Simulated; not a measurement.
## Counterpoise correction, worked out

The pair of NH4⁺ (SMILES [NH4+], atoms 1–5) and CH3NO (SMILES NC=O, atoms 6–11), both closed shells, in one local arrangement (a lower one may exist), relaxed at PBE0-D4/def2-TZVP:

```xyz
11
angstrom
N 0.5107 -0.0340 -2.1996
H -0.2603 0.3163 -2.7662
H 0.7335 -0.9801 -2.5043
H 0.2064 -0.0444 -1.1331
H 1.3236 0.5598 -2.3509
N -0.7926 -0.0792 2.3795
C -0.0545 0.1404 1.3102
O -0.4074 -0.1727 0.1691
H -1.6945 -0.5235 2.2898
H -0.4735 0.1895 3.2954
H 0.9087 0.6278 1.5100
```

Computed with an electronic-structure code (basis: def2-TZVPPD); correlated methods freeze the cores.

CCSD(T) total energies in eV:

| system | geometry | basis functions | energy |
| --- | --- | --- | --- |
| pair | pair | all | -6163.87856 |
| NH4⁺ | as in the pair | all (partner as ghosts) | -1545.93855 |
| CH3NO | as in the pair | all (partner as ghosts) | -4616.45648 |
| NH4⁺ | as in the pair | its own | -1545.92950 |
| CH3NO | as in the pair | its own | -4616.42389 |
| NH4⁺ | free (PBE0-D4 minimum) | its own | -1546.06873 |
| CH3NO | free (PBE0-D4 minimum) | its own | -4616.47292 |

(1) Work out the interaction energy with and without the counterpoise correction, the superposition error, and the binding energy from the relaxed fragments.

No T1 diagnostic of these runs exceeds 0.018.

Answers

(1) Without correction: -6163.87856 − (-1545.92950) − (-4616.42389) = -1.52517 eV.
With correction (each fragment in the whole basis): -6163.87856 − (-1545.93855) − (-4616.45648) = -1.48353 eV = -34.21 kcal/mol.
The superposition error is the difference, 0.04164 eV, 3 % of the uncorrected value: each fragment borrows its partner's functions.
Deformation from the free shapes: 0.13923 eV for NH4⁺ and 0.04903 eV for CH3NO.
Binding energy from relaxed fragments: -1.48353 + 0.13923 + 0.04903 = -1.29527 eV = -29.87 kcal/mol (electronic, without zero-point energy; negative means bound). For comparison, the corrected interaction energy by CCSD(T) at an estimated basis limit (MP2 extrapolated from triple and quadruple zeta, plus CCSD(T) − MP2 in triple zeta) is -1.522 eV; triple zeta with the correction binds less.

For scale, one of the runs: CCSD(T)/def2-TZVPPD, 270 basis functions, launched by `dft run in.yaml --threads 4 --pin off --events-out ev --progress --plain --max-ram 9574MiB`. The run took 2.8 min on 4 CPU threads of an Arm Neoverse V1 (shared host), with 7.3 GiB of host memory at its peak.
